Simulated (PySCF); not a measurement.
PySCF input (M06-2X/def2-TZVPD):

```python
from pyscf import gto, scf, dft

mol = gto.M(
    atom='''
    C    -0.00606224   -0.08532816   -1.27779952
    C    -0.01196846    0.00039183   -0.00961282
    H     0.06598111    0.81576917   -1.88655018
    H    -0.09649583   -1.05817381   -1.76064226
    O     0.10755480    0.07163896    1.20502751
    H    -0.72173954    0.17891092    1.73144643
    ''',
    basis='def2-tzvpd',
    charge=1,
    spin=0,
    verbose=4,
)

mf = dft.RKS(mol, xc='m062x').density_fit(auxbasis='def2-universal-jkfit')
mf.grids.level = 4
mf.conv_tol = 1e-9
mf.max_cycle = 100
mf.max_memory = 1500
mf.kernel()
if not mf.converged:
    mf = mf.newton()
    mf.kernel(mf.make_rdm1())
mf.analyze()
```

Output from the end of the SCF onwards, cut after orbital 107 of 141:

```
Extra cycle  E= -152.854929581803  delta_E= -6.48e-12  |g|= 2.71e-06  |ddm|= 2.13e-05
converged SCF energy = -152.854929581803
**** SCF Summaries ****
Total Energy =                        -152.854929581802594
Nuclear Repulsion Energy =              65.103500347045838
One-electron Energy =                 -328.995500371112371
Two-electron Energy =                  111.037070442263939
Two-electron Coulomb Energy =          131.172157615352035
DFT Exchange-Correlation Energy =      -20.135087173088095
HOMO-LUMO gap [eV] =                     9.050423797942726
**** MO energy ****
MO #1   energy= -20.0205648917955  occ= 2
MO #2   energy= -10.9526021555242  occ= 2
MO #3   energy= -10.8218666371774  occ= 2
MO #4   energy= -1.56309864357855  occ= 2
MO #5   energy= -1.15828638303846  occ= 2
MO #6   energy= -1.03351472922096  occ= 2
MO #7   energy= -0.868353055962668 occ= 2
MO #8   energy= -0.841871789813808 occ= 2
MO #9   energy= -0.830104715465512 occ= 2
MO #10  energy= -0.74899425505679  occ= 2
MO #11  energy= -0.613609454621038 occ= 2
MO #12  energy= -0.281012511882039 occ= 0
MO #13  energy= -0.202831763120344 occ= 0
MO #14  energy= -0.190568041191274 occ= 0
MO #15  energy= -0.128625893148083 occ= 0
MO #16  energy= -0.104474587959451 occ= 0
MO #17  energy= -0.0947360862042826 occ= 0
MO #18  energy= -0.0802446239832779 occ= 0
MO #19  energy= -0.0586095659919803 occ= 0
MO #20  energy= -0.0508520971406445 occ= 0
MO #21  energy= -0.0415441821123287 occ= 0
MO #22  energy= -0.0263149296514243 occ= 0
MO #23  energy= -0.0215493064440326 occ= 0
MO #24  energy= 0.0134517962751945 occ= 0
MO #25  energy= 0.0231116254414758 occ= 0
MO #26  energy= 0.0408399773800557 occ= 0
MO #27  energy= 0.0641504962383599 occ= 0
MO #28  energy= 0.0696184339567838 occ= 0
MO #29  energy= 0.0740483903988697 occ= 0
MO #30  energy= 0.0940165892804118 occ= 0
MO #31  energy= 0.112730901405553  occ= 0
MO #32  energy= 0.118633656035548  occ= 0
MO #33  energy= 0.123284507347015  occ= 0
MO #34  energy= 0.144721366432996  occ= 0
MO #35  energy= 0.146331463919347  occ= 0
MO #36  energy= 0.14995468477932   occ= 0
MO #37  energy= 0.168519667399623  occ= 0
MO #38  energy= 0.17072596725706   occ= 0
MO #39  energy= 0.199036329542897  occ= 0
MO #40  energy= 0.213322548177423  occ= 0
MO #41  energy= 0.22698417990143   occ= 0
MO #42  energy= 0.234098392091034  occ= 0
MO #43  energy= 0.256204497260281  occ= 0
MO #44  energy= 0.270634127574494  occ= 0
MO #45  energy= 0.274225187331538  occ= 0
MO #46  energy= 0.314056310882535  occ= 0
MO #47  energy= 0.332229404394682  occ= 0
MO #48  energy= 0.338947845068153  occ= 0
MO #49  energy= 0.368753085517002  occ= 0
MO #50  energy= 0.378703136963556  occ= 0
MO #51  energy= 0.400797268683892  occ= 0
MO #52  energy= 0.428746217058112  occ= 0
MO #53  energy= 0.462524663231019  occ= 0
MO #54  energy= 0.512554558707443  occ= 0
MO #55  energy= 0.521279098708891  occ= 0
MO #56  energy= 0.532421919000303  occ= 0
MO #57  energy= 0.540299233909049  occ= 0
MO #58  energy= 0.571938470747639  occ= 0
MO #59  energy= 0.591350038534155  occ= 0
MO #60  energy= 0.619371758340761  occ= 0
MO #61  energy= 0.639551984960531  occ= 0
MO #62  energy= 0.663658986660064  occ= 0
MO #63  energy= 0.711551111864325  occ= 0
MO #64  energy= 0.725123395595745  occ= 0
MO #65  energy= 0.772403521600714  occ= 0
MO #66  energy= 0.792932661732592  occ= 0
MO #67  energy= 0.86766054759407   occ= 0
MO #68  energy= 0.918550456844766  occ= 0
MO #69  energy= 0.957931563286781  occ= 0
MO #70  energy= 1.07138259630375   occ= 0
MO #71  energy= 1.07396896900309   occ= 0
MO #72  energy= 1.16440049574717   occ= 0
MO #73  energy= 1.32519657456256   occ= 0
MO #74  energy= 1.35919482871258   occ= 0
MO #75  energy= 1.36522608910231   occ= 0
MO #76  energy= 1.41550267392123   occ= 0
MO #77  energy= 1.4952186884727    occ= 0
MO #78  energy= 1.54187710181629   occ= 0
MO #79  energy= 1.59399656019869   occ= 0
MO #80  energy= 1.62363860625247   occ= 0
MO #81  energy= 1.6571828825623    occ= 0
MO #82  energy= 1.7023818132752    occ= 0
MO #83  energy= 1.70324155797718   occ= 0
MO #84  energy= 1.73234391429732   occ= 0
MO #85  energy= 1.75376250740804   occ= 0
MO #86  energy= 1.78716824382473   occ= 0
MO #87  energy= 1.91180261014261   occ= 0
MO #88  energy= 1.97120573125059   occ= 0
MO #89  energy= 2.06458605249711   occ= 0
MO #90  energy= 2.10622980329074   occ= 0
MO #91  energy= 2.11128709063643   occ= 0
MO #92  energy= 2.21893452223166   occ= 0
MO #93  energy= 2.31628473593835   occ= 0
MO #94  energy= 2.34970759404936   occ= 0
MO #95  energy= 2.36936333992204   occ= 0
MO #96  energy= 2.37473386202015   occ= 0
MO #97  energy= 2.4203138318433    occ= 0
MO #98  energy= 2.47158411842031   occ= 0
MO #99  energy= 2.49788230591058   occ= 0
MO #100 energy= 2.56858504162893   occ= 0
MO #101 energy= 2.58124333971218   occ= 0
MO #102 energy= 2.70804544748416   occ= 0
MO #103 energy= 2.76314011520956   occ= 0
MO #104 energy= 2.79364902169668   occ= 0
MO #105 energy= 2.8299790665004    occ= 0
MO #106 energy= 2.85775578043848   occ= 0
MO #107 energy= 2.91027291797676   occ= 0
```
